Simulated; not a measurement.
Input:
A basis named .json is the Basis Set Exchange file of that set.

Input:
```yaml
crystal:
  periodic: [false, false, false]
  atoms:
    - {symbol: N, position_ang: [-0.00000000, -0.00000000, -0.61062678]}
    - {symbol: O, position_ang: [0.00000000, 0.00000000, 0.53429844]}
basis:
  gaussian:
    orbitals: aug-cc-pVQZ
    fitting: {mean_field: def2-universal-jkfit, correlation: aug-cc-pVQZ-RIFIT.json}
magnetization: {spin_polarized: true, initial_magnetization: 1}
correlation: {method: mp2, electrons: outside_noble_gas}
```

Question: Predict the final energy.

Answer: -129.73625 Eh (RI-MP2/aug-cc-pVQZ). The basis has 160 functions.
